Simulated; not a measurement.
Chalcopyrite AgGaSe₂, treated with BLYP (PAW).

Numerical settings: plane-wave cutoff 520 eV, 8×8×8 k mesh, Fermi–Dirac smearing 0.01 eV, no spin polarisation, scalar-relativistic PAW data made under PBE.

The volume scan:

| V (Å³/atom) | E − E_lowest (meV/atom) |
|---|---|
| 26.396 | 6.25 |
| 26.946 | 1.52 |
| 27.496 | 0.00 |
| 28.046 | 1.33 |
| 28.596 | 5.19 |

### Question
Estimate the bulk modulus and its pressure derivative from these points.

### Answer
V0 = 27.504 Å³/atom, B0 = 41.4 GPa, B′ = 4.9 (fit to the energies at full precision).

Shape and atoms are relaxed at each volume.

Note: the cell is over a tenth larger than the published one (another phase or state, or a fault of the published cell, is possible).

The computed numbers hold no vibrational or temperature effects.

It cost very roughly 17 core-minutes of CPU time.
